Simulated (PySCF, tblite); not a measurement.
# C₄H₆ClN: dynamics, then NMR shifts and electronic excitations on frames, part 2 of 2

tblite 0.8.0 and PySCF 2.14.0. Atoms count from 0.

### Step 7. NMR shieldings: 625 fs, PBE0/pcSseg-1

What the job is given:

```
{"job": {"kind": "nmr", "xc": "PBE0", "basis": "pcSseg-1", "pop": false}, "charge": 0, "multiplicity": 1}
C      0.034300    -0.994900    -0.306600
C     -0.424800     0.189000     0.535500
C     -1.552000    -0.138700     1.473500
N     -1.896900    -1.277600     1.939800
C      0.108700     1.412000     0.553700
Cl     1.301400     1.824900    -0.634900
H      0.699200    -1.629600     0.278200
H     -0.799000    -1.635300    -0.539500
H      0.462100    -0.629000    -1.232700
H     -2.234000     0.693800     1.695200
H     -1.211400    -2.035100     1.731700
H     -0.226000     2.197000     1.257100
```

With the program's defaults for keys left out, this is: GIAO PBE0/pcSseg-1 NMR shielding, non-relativistic, gas phase.

Output:

```text
coarse grid: 10752 points
cycle   1  E = -670.4133680696  dE =  6.508e-01  |g| = 4.210e-01  |ddm| = 3.176e+00
cycle   2  E = -670.3410191475  dE =  7.235e-02  |g| = 7.031e-01  |ddm| = 1.183e+00
cycle   3  E = -670.4559109001  dE = -1.149e-01  |g| = 1.050e-01  |ddm| = 7.989e-01
cycle   4  E = -670.4585041335  dE = -2.593e-03  |g| = 3.246e-02  |ddm| = 1.209e-01
cycle   5  E = -670.4587205681  dE = -2.164e-04  |g| = 1.292e-02  |ddm| = 4.212e-02
cycle   6  E = -670.4587584705  dE = -3.790e-05  |g| = 4.454e-03  |ddm| = 1.464e-02
cycle   7  E = -670.4587629858  dE = -4.515e-06  |g| = 1.071e-03  |ddm| = 4.109e-03
final grid: 99808 points
cycle   8  E = -670.4925887384  dE = -3.857e-05  |g| = 7.604e-03  |ddm| = 3.230e-02
cycle   9  E = -670.4925853098  dE =  3.429e-06  |g| = 8.467e-03  |ddm| = 1.426e-02
cycle  10  E = -670.4926020763  dE = -1.677e-05  |g| = 1.477e-03  |ddm| = 8.004e-03
cycle  11  E = -670.4926024901  dE = -4.138e-07  |g| = 5.283e-04  |ddm| = 1.505e-03
cycle  12  E = -670.4926025506  dE = -6.051e-08  |g| = 1.116e-04  |ddm| = 5.882e-04
cycle  13  E = -670.4926025533  dE = -2.736e-09  |g| = 3.854e-05  |ddm| = 1.567e-04
cycle  14  E = -670.4926025536  dE = -3.254e-10  |g| = 1.320e-05  |ddm| = 4.570e-05
converged SCF energy = -670.4926025536

GIAO shielding tensors (ppm)
atom      isotropic    diamagn.    paramagn.     s11        s22        s33       span
  0 C      168.848     247.464     -78.616    153.829    169.392    183.323     29.494
  1 C       36.947     261.575    -224.627    -62.831     35.594    138.079    200.910
  2 C        7.430     248.402    -240.972   -106.399     15.194    113.494    219.894
  3 N     -101.970     323.723    -425.693   -423.691   -123.623    241.402    665.093
  4 C       44.962     253.286    -208.324    -52.903     70.931    116.859    169.762
  5 Cl     733.376    1147.456    -414.080    531.166    755.887    913.074    381.908
  6 H       29.686      30.463      -0.777     26.273     26.827     35.959      9.686
  7 H       30.335      31.621      -1.287     26.637     28.767     35.601      8.964
  8 H       28.994      29.866      -0.872     23.384     30.624     32.974      9.590
  9 H       23.190      27.687      -4.497     20.783     21.577     27.209      6.425
 10 H       20.752      34.248     -13.495     10.628     23.807     27.823     17.195
 11 H       24.480      29.799      -5.318     20.930     25.910     26.601      5.671
```

Run time: 6.4 s. Hardware: 1 thread of AMD EPYC 9B45, shared host; peak memory 0.74 GiB.

Key values: δ C2 179.5, C1 150.0, C4 142.0, C0 18.1, H10 10.96, H9 8.53 ppm.

### Step 8. Excited states and response: 625 fs, PBE0/def2-SVPD

The job, as its differences from that of step 7:

```diff
@@ -1,2 +1,2 @@
-{"job": {"kind": "nmr", "xc": "PBE0", "basis": "pcSseg-1", "pop": false}, "charge": 0, "multiplicity": 1}
+{"job": {"kind": "uv", "xc": "PBE0", "basis": "def2-SVPD", "nstates": 5, "ntriplets": 0}, "charge": 0, "multiplicity": 1}
 C      0.034300    -0.994900    -0.306600
```

Level: TDDFT PBE0/def2-SVPD, vertical, gas phase, core orbitals frozen in the response.

Output:

```text
coarse grid: 10752 points
cycle   1  E = -670.1439906047  dE =  5.969e-01  |g| = 4.016e-01  |ddm| = 5.734e+00
cycle   2  E = -670.0712228706  dE =  7.277e-02  |g| = 6.879e-01  |ddm| = 2.778e+00
cycle   3  E = -670.1843643855  dE = -1.131e-01  |g| = 9.809e-02  |ddm| = 2.024e+00
cycle   4  E = -670.1867177566  dE = -2.353e-03  |g| = 2.989e-02  |ddm| = 2.126e-01
cycle   5  E = -670.1869083607  dE = -1.906e-04  |g| = 1.251e-02  |ddm| = 8.331e-02
cycle   6  E = -670.1869455122  dE = -3.715e-05  |g| = 4.149e-03  |ddm| = 2.895e-02
cycle   7  E = -670.1869496485  dE = -4.136e-06  |g| = 8.623e-04  |ddm| = 8.419e-03
final grid: 99808 points
cycle   8  E = -670.2603330487  dE = -4.033e-05  |g| = 6.992e-03  |ddm| = 1.096e-01
cycle   9  E = -670.2603296528  dE =  3.396e-06  |g| = 8.064e-03  |ddm| = 4.117e-02
cycle  10  E = -670.2603455364  dE = -1.588e-05  |g| = 1.356e-03  |ddm| = 2.238e-02
cycle  11  E = -670.2603459469  dE = -4.106e-07  |g| = 4.073e-04  |ddm| = 2.996e-03
cycle  12  E = -670.2603459827  dE = -3.571e-08  |g| = 1.257e-04  |ddm| = 1.083e-03
cycle  13  E = -670.2603459866  dE = -3.921e-09  |g| = 3.656e-05  |ddm| = 3.470e-04
cycle  14  E = -670.2603459869  dE = -3.109e-10  |g| = 1.273e-05  |ddm| = 9.276e-05
converged SCF energy = -670.2603459869

Static polarisability (au): isotropic 74.158, principal 49.018 66.360 107.098

Singlet excitations
state   eV       nm        f      main configurations
  1   4.4912    276.1   0.00205   H-1->L 0.97
  2   5.3655    231.1   0.33779   H->L 0.93
  3   6.3286    195.9   0.00020   H-2->L 0.96
  4   6.6323    186.9   0.05109   H->L+1 0.81
  5   6.9857    177.5   0.00512   H->L+2 0.81, H-3->L 0.09
```

Run time: 8.8 s. Hardware: 1 thread of AMD EPYC 9B45, shared host; peak memory 0.76 GiB.

This run: HOMO -7.51 eV, LUMO -1.61 eV; lowest singlet 4.49 eV.

### Step 9. Shielding tensors: 800 fs, PBE0/pcSseg-1

What the job is given:

```
{"job": {"kind": "nmr", "xc": "PBE0", "basis": "pcSseg-1", "pop": false}, "charge": 0, "multiplicity": 1}
C      0.059300    -1.028100    -0.336400
C     -0.493200     0.210300     0.339400
C     -1.365200    -0.102600     1.485900
N     -1.853700    -1.193100     1.935500
C     -0.069400     1.496700     0.146000
Cl     1.048200     1.871400    -1.053000
H      0.455300    -1.779700     0.350100
H     -0.749500    -1.489300    -0.896000
H      0.868200    -0.732400    -1.062900
H     -1.572800     0.763500     2.135800
H     -1.735200    -2.067100     1.475900
H     -0.464800     2.344400     0.712800
```

With the program's defaults for keys left out, this is: GIAO PBE0/pcSseg-1 NMR shielding, non-relativistic, gas phase.

Output:

```text
coarse grid: 10752 points
cycle   1  E = -670.4064322340  dE =  7.124e-01  |g| = 4.434e-01  |ddm| = 3.210e+00
cycle   2  E = -670.2995722810  dE =  1.069e-01  |g| = 7.988e-01  |ddm| = 1.456e+00
cycle   3  E = -670.4545756792  dE = -1.550e-01  |g| = 9.959e-02  |ddm| = 1.041e+00
cycle   4  E = -670.4569695518  dE = -2.394e-03  |g| = 3.310e-02  |ddm| = 1.256e-01
cycle   5  E = -670.4572175552  dE = -2.480e-04  |g| = 1.053e-02  |ddm| = 4.340e-02
cycle   6  E = -670.4572421664  dE = -2.461e-05  |g| = 4.436e-03  |ddm| = 1.467e-02
cycle   7  E = -670.4572465626  dE = -4.396e-06  |g| = 1.307e-03  |ddm| = 4.490e-03
final grid: 99808 points
cycle   8  E = -670.4902958376  dE = -2.991e-05  |g| = 7.328e-03  |ddm| = 3.120e-02
cycle   9  E = -670.4902911811  dE =  4.657e-06  |g| = 8.546e-03  |ddm| = 1.390e-02
cycle  10  E = -670.4903077971  dE = -1.662e-05  |g| = 1.573e-03  |ddm| = 7.840e-03
cycle  11  E = -670.4903083081  dE = -5.109e-07  |g| = 4.638e-04  |ddm| = 1.580e-03
cycle  12  E = -670.4903083573  dE = -4.929e-08  |g| = 9.798e-05  |ddm| = 5.734e-04
cycle  13  E = -670.4903083594  dE = -2.008e-09  |g| = 3.846e-05  |ddm| = 1.411e-04
cycle  14  E = -670.4903083597  dE = -3.004e-10  |g| = 1.590e-05  |ddm| = 5.267e-05
converged SCF energy = -670.4903083597

GIAO shielding tensors (ppm)
atom      isotropic    diamagn.    paramagn.     s11        s22        s33       span
  0 C      169.958     247.551     -77.593    153.423    176.542    179.911     26.488
  1 C       37.229     259.695    -222.466    -63.058     28.825    145.919    208.978
  2 C       14.855     246.735    -231.880    -89.314     19.531    114.347    203.661
  3 N      -92.529     321.568    -414.098   -447.513    -99.703    269.628    717.141
  4 C       39.926     252.923    -212.997    -57.014     55.972    120.820    177.834
  5 Cl     743.654    1147.458    -403.804    547.569    827.565    855.827    308.258
  6 H       29.828      30.886      -1.058     25.780     27.876     35.827     10.046
  7 H       30.000      30.410      -0.410     26.418     27.154     36.429     10.012
  8 H       28.115      29.130      -1.015     22.532     29.582     32.231      9.699
  9 H       23.296      27.718      -4.422     20.214     22.112     27.563      7.349
 10 H       19.731      35.594     -15.863      7.432     24.246     27.516     20.084
 11 H       24.558      30.014      -5.457     20.960     25.493     27.221      6.261
```

It took 6.3 s on 1 thread of AMD EPYC 9B45, shared host; peak memory 0.74 GiB.

This run: δ C2 172.1, C1 149.7, C4 147.0, C0 17.0, H10 11.99, H9 8.42 ppm.

### Step 10. TDDFT and polarisability: 800 fs, PBE0/def2-SVPD

The job, as its differences from that of step 9:

```diff
@@ -1,2 +1,2 @@
-{"job": {"kind": "nmr", "xc": "PBE0", "basis": "pcSseg-1", "pop": false}, "charge": 0, "multiplicity": 1}
+{"job": {"kind": "uv", "xc": "PBE0", "basis": "def2-SVPD", "nstates": 5, "ntriplets": 0}, "charge": 0, "multiplicity": 1}
 C      0.059300    -1.028100    -0.336400
```

Level: TDDFT PBE0/def2-SVPD, vertical, gas phase, core orbitals frozen in the response.

Output:

```text
coarse grid: 10752 points
cycle   1  E = -670.1383652018  dE =  6.573e-01  |g| = 4.237e-01  |ddm| = 5.998e+00
cycle   2  E = -670.0313572371  dE =  1.070e-01  |g| = 7.829e-01  |ddm| = 4.001e+00
cycle   3  E = -670.1842747516  dE = -1.529e-01  |g| = 9.227e-02  |ddm| = 3.063e+00
cycle   4  E = -670.1864045674  dE = -2.130e-03  |g| = 3.094e-02  |ddm| = 2.113e-01
cycle   5  E = -670.1866323764  dE = -2.278e-04  |g| = 9.924e-03  |ddm| = 9.327e-02
cycle   6  E = -670.1866560603  dE = -2.368e-05  |g| = 3.868e-03  |ddm| = 2.734e-02
cycle   7  E = -670.1866596442  dE = -3.584e-06  |g| = 1.070e-03  |ddm| = 7.849e-03
final grid: 99808 points
cycle   8  E = -670.2592499669  dE = -2.851e-05  |g| = 6.636e-03  |ddm| = 1.261e-01
cycle   9  E = -670.2592455972  dE =  4.370e-06  |g| = 8.021e-03  |ddm| = 4.980e-02
cycle  10  E = -670.2592609655  dE = -1.537e-05  |g| = 1.364e-03  |ddm| = 2.667e-02
cycle  11  E = -670.2592613977  dE = -4.322e-07  |g| = 3.300e-04  |ddm| = 2.870e-03
cycle  12  E = -670.2592614231  dE = -2.532e-08  |g| = 9.654e-05  |ddm| = 1.008e-03
cycle  13  E = -670.2592614252  dE = -2.123e-09  |g| = 3.694e-05  |ddm| = 3.186e-04
cycle  14  E = -670.2592614255  dE = -3.004e-10  |g| = 1.520e-05  |ddm| = 1.093e-04
converged SCF energy = -670.2592614255

Static polarisability (au): isotropic 76.361, principal 47.860 66.635 114.589

Singlet excitations
state   eV       nm        f      main configurations
  1   4.0491    306.2   0.00222   H-1->L 0.71, H->L 0.26
  2   5.3993    229.6   0.51670   H->L 0.70, H-1->L 0.26
  3   6.2160    199.5   0.00005   H-2->L 0.98
  4   6.7127    184.7   0.00716   H->L+1 0.66, H->L+2 0.15, H-1->L+1 0.09
  5   6.7830    182.8   0.00677   H-1->L+3 0.33, H-1->L+1 0.25, H->L+3 0.14
```

Wall time 8.2 s (1 thread of AMD EPYC 9B45, shared host); peak memory 0.76 GiB.

In short: HOMO -7.34 eV, LUMO -1.71 eV; lowest singlet 4.05 eV.

### Step 11. Nuclear shieldings: 1000 fs, PBE0/pcSseg-1

What the job is given:

```
{"job": {"kind": "nmr", "xc": "PBE0", "basis": "pcSseg-1", "pop": false}, "charge": 0, "multiplicity": 1}
C      0.248300    -1.363300    -0.038200
C     -0.304600    -0.120800     0.592600
C     -1.211800    -0.280100     1.751800
N     -1.519700    -1.432900     2.208100
C     -0.068200     1.129600     0.241200
Cl     0.900100     1.761600    -0.987600
H      0.401800    -2.104900     0.785700
H     -0.577900    -1.697700    -0.691300
H      1.257800    -1.083100    -0.389200
H     -1.763900     0.579400     2.083900
H     -0.977300    -2.147600     1.837300
H     -0.421800     2.000200     0.842800
```

With the program's defaults for keys left out, this is: GIAO PBE0/pcSseg-1 NMR shielding, non-relativistic, gas phase.

Output:

```text
coarse grid: 10752 points
cycle   1  E = -670.4011263984  dE =  8.220e-01  |g| = 4.384e-01  |ddm| = 3.246e+00
cycle   2  E = -670.3128685231  dE =  8.826e-02  |g| = 7.566e-01  |ddm| = 1.392e+00
cycle   3  E = -670.4470224578  dE = -1.342e-01  |g| = 1.054e-01  |ddm| = 9.733e-01
cycle   4  E = -670.4497332186  dE = -2.711e-03  |g| = 3.137e-02  |ddm| = 1.324e-01
cycle   5  E = -670.4499559451  dE = -2.227e-04  |g| = 1.103e-02  |ddm| = 4.959e-02
cycle   6  E = -670.4499854110  dE = -2.947e-05  |g| = 3.287e-03  |ddm| = 1.556e-02
cycle   7  E = -670.4499875007  dE = -2.090e-06  |g| = 1.341e-03  |ddm| = 3.645e-03
final grid: 99808 points
cycle   8  E = -670.4828460641  dE = -2.889e-05  |g| = 6.660e-03  |ddm| = 2.760e-02
cycle   9  E = -670.4828432344  dE =  2.830e-06  |g| = 7.409e-03  |ddm| = 1.258e-02
cycle  10  E = -670.4828560453  dE = -1.281e-05  |g| = 1.259e-03  |ddm| = 7.233e-03
cycle  11  E = -670.4828563586  dE = -3.133e-07  |g| = 3.632e-04  |ddm| = 1.230e-03
cycle  12  E = -670.4828563874  dE = -2.879e-08  |g| = 1.013e-04  |ddm| = 4.496e-04
cycle  13  E = -670.4828563896  dE = -2.177e-09  |g| = 3.909e-05  |ddm| = 1.561e-04
cycle  14  E = -670.4828563899  dE = -3.147e-10  |g| = 1.391e-05  |ddm| = 4.925e-05
converged SCF energy = -670.4828563899

GIAO shielding tensors (ppm)
atom      isotropic    diamagn.    paramagn.     s11        s22        s33       span
  0 C      171.821     246.284     -74.464    158.563    171.441    185.457     26.894
  1 C       44.131     262.858    -218.727    -53.664     39.694    146.362    200.026
  2 C       10.617     249.336    -238.719   -105.716     22.610    114.958    220.675
  3 N      -94.585     322.818    -417.403   -453.706   -103.475    273.427    727.133
  4 C       47.970     252.823    -204.853    -34.064     54.582    123.390    157.455
  5 Cl     745.279    1147.969    -402.689    549.770    810.641    875.428    325.658
  6 H       28.924      31.346      -2.421     24.253     27.965     34.554     10.301
  7 H       29.291      28.924       0.368     24.746     26.882     36.246     11.500
  8 H       28.512      28.988      -0.477     23.053     29.600     32.881      9.828
  9 H       23.676      29.250      -5.574     21.101     22.401     27.527      6.426
 10 H       20.318      38.315     -17.997      6.645     23.481     30.828     24.183
 11 H       24.557      30.168      -5.611     18.814     25.145     29.710     10.896
```

It took 6.3 s on 1 thread of AMD EPYC 9B45, shared host; peak memory 0.74 GiB.

In short: δ C2 176.3, C1 142.8, C4 139.0, C0 15.1, H10 11.40, H9 8.04 ppm.

### Step 12. TDDFT and polarisability: 1000 fs, PBE0/def2-SVPD

The job, as its differences from that of step 11:

```diff
@@ -1,2 +1,2 @@
-{"job": {"kind": "nmr", "xc": "PBE0", "basis": "pcSseg-1", "pop": false}, "charge": 0, "multiplicity": 1}
+{"job": {"kind": "uv", "xc": "PBE0", "basis": "def2-SVPD", "nstates": 5, "ntriplets": 0}, "charge": 0, "multiplicity": 1}
 C      0.248300    -1.363300    -0.038200
```

With the program's defaults for keys left out, this is: TDDFT PBE0/def2-SVPD, vertical, gas phase, core orbitals frozen in the response.

Output:

```text
coarse grid: 10752 points
cycle   1  E = -670.1325526578  dE =  7.669e-01  |g| = 4.181e-01  |ddm| = 6.877e+00
cycle   2  E = -670.0429693188  dE =  8.958e-02  |g| = 7.431e-01  |ddm| = 4.659e+00
cycle   3  E = -670.1761723645  dE = -1.332e-01  |g| = 9.670e-02  |ddm| = 3.465e+00
cycle   4  E = -670.1785291794  dE = -2.357e-03  |g| = 2.997e-02  |ddm| = 2.592e-01
cycle   5  E = -670.1787424076  dE = -2.132e-04  |g| = 1.070e-02  |ddm| = 1.185e-01
cycle   6  E = -670.1787722586  dE = -2.985e-05  |g| = 2.845e-03  |ddm| = 2.965e-02
cycle   7  E = -670.1787740140  dE = -1.755e-06  |g| = 1.090e-03  |ddm| = 8.080e-03
final grid: 99808 points
cycle   8  E = -670.2512060176  dE = -2.757e-05  |g| = 5.847e-03  |ddm| = 1.089e-01
cycle   9  E = -670.2512035772  dE =  2.440e-06  |g| = 6.749e-03  |ddm| = 5.118e-02
cycle  10  E = -670.2512148755  dE = -1.130e-05  |g| = 9.916e-04  |ddm| = 2.605e-02
cycle  11  E = -670.2512150999  dE = -2.244e-07  |g| = 2.584e-04  |ddm| = 2.459e-03
cycle  12  E = -670.2512151133  dE = -1.346e-08  |g| = 1.039e-04  |ddm| = 8.253e-04
cycle  13  E = -670.2512151158  dE = -2.485e-09  |g| = 3.550e-05  |ddm| = 4.116e-04
cycle  14  E = -670.2512151161  dE = -2.940e-10  |g| = 1.110e-05  |ddm| = 1.109e-04
converged SCF energy = -670.2512151161

Static polarisability (au): isotropic 74.302, principal 47.796 64.902 110.209

Singlet excitations
state   eV       nm        f      main configurations
  1   4.5475    272.6   0.00614   H-1->L 0.80, H->L 0.17
  2   5.6808    218.3   0.48501   H->L 0.77, H-1->L 0.17
  3   6.3788    194.4   0.00326   H-2->L 0.97
  4   6.7410    183.9   0.01109   H->L+1 0.95
  5   6.9757    177.7   0.00267   H->L+2 0.84
```

It took 8.2 s on 1 thread of AMD EPYC 9B45, shared host; peak memory 0.76 GiB.

This run: HOMO -7.41 eV, LUMO -1.44 eV; lowest singlet 4.55 eV.

### Step 13. Comparing the runs: NMR shifts

Shifts (ppm) of some atoms, chosen among heavy atoms and hydrogens apart, with basis size and wall time:

| frame | C4 | C1 | C0 | H8 | H6 | N3 | Cl5 | functions | time |
| --- | --- | --- | --- | --- | --- | --- | --- | --- | --- |
| 250 fs | 146.8 | 135.2 | 9.3 | 1.69 | 1.38 | 371.7 | 258 | 139 | 8.9 s |
| 425 fs | 151.9 | 143.2 | 15.2 | 1.52 | 2.92 | 363.4 | 238 | 139 | 6.3 s |
| 625 fs | 142.0 | 150.0 | 18.1 | 2.72 | 2.03 | 369.7 | 216 | 139 | 6.4 s |
| 800 fs | 147.0 | 149.7 | 17.0 | 3.60 | 1.89 | 360.3 | 206 | 139 | 6.3 s |
| 1000 fs | 139.0 | 142.8 | 15.1 | 3.21 | 2.79 | 362.3 | 204 | 139 | 6.3 s |

### Step 14. Side by side: electronic excitations

Excitations and ground-state properties, with basis size and wall time:

| frame | lowest singlet (eV) | brightest (eV) | f | gap (eV) | α (Å³) | μ (D) | functions | time |
| --- | --- | --- | --- | --- | --- | --- | --- | --- |
| 250 fs | 4.40 | 5.50 | 0.503 | 5.74 | 11.09 | 1.60 | 175 | 11 s |
| 425 fs | 4.33 | 5.38 | 0.525 | 5.57 | 11.31 | 1.64 | 175 | 8.6 s |
| 625 fs | 4.49 | 5.37 | 0.338 | 5.90 | 10.99 | 1.15 | 175 | 8.8 s |
| 800 fs | 4.05 | 5.40 | 0.517 | 5.63 | 11.32 | 1.49 | 175 | 8.2 s |
| 1000 fs | 4.55 | 5.68 | 0.485 | 5.97 | 11.01 | 1.44 | 175 | 8.2 s |

### Step 15. What came out

This closing draws on all 2 parts.

| quantity | value |
| --- | --- |
| thermostat | 300 K |
| mean temperature, second half | 264 K |
| mean potential energy above the minimum | 0.35 eV |
| 13C shifts against TMS (PBE0/pcSseg-1, 250 fs) | 171.9, 146.8, 135.2, 9.3 ppm |
| 1H shifts against TMS (PBE0/pcSseg-1, 250 fs) | 11.19, 8.55, 7.26, 2.43, 1.69, 1.38 ppm |
| 15N shifts against NH3 (PBE0/pcSseg-1, 250 fs) | 371.7 ppm |
| 35Cl shifts against HCl (PBE0/pcSseg-1, 250 fs) | 258 ppm |
| surface potential, least and greatest | -1.85 V and 1.40 V |
| lowest singlet (PBE0/def2-SVPD, 250 fs) | 4.40 eV (282 nm), f = 0.003 |
| brightest single state of those computed | state 2, 5.50 eV, f = 0.503 |
| range of the shift of Cl5 | 204 to 258 ppm |
| range of the lowest singlet | 4.05 to 4.55 eV |

**Reading.** In the second half the potential energy averages 0.35 eV above the minimum; equipartition over 30 harmonic modes at 300 K would give 0.39 eV. With 12 atoms the temperature swings widely (137 to 388 K). Shifts at one fixed geometry are not the observed spectrum, which averages over the motion. In the first frame run (250 fs): The widest tensor belongs to N3: span 695 ppm, with a paramagnetic part of -428 ppm. At PBE0/pcSseg-1, counted by nearest atom on the grid, the HOMO lies on C1, C4 about 22 % each; Cl5 22 %, the LUMO on C4 27 %; N3 22 %. The lowest singlet, at 4.40 eV, is HOMO−1→LUMO 0.97 and is weak; of the 5 states computed, the strongest absorption comes from state 2 at 5.50 eV. Across the 5 runs the shift of Cl5 moves most, between 204 (1000 fs) and 258 ppm (250 fs). The lowest singlet runs from 4.05 eV (800 fs) to 4.55 eV (1000 fs), while the orbital gap spans 5.57 to 5.97 eV. The lowest state need not be the same one in every run.
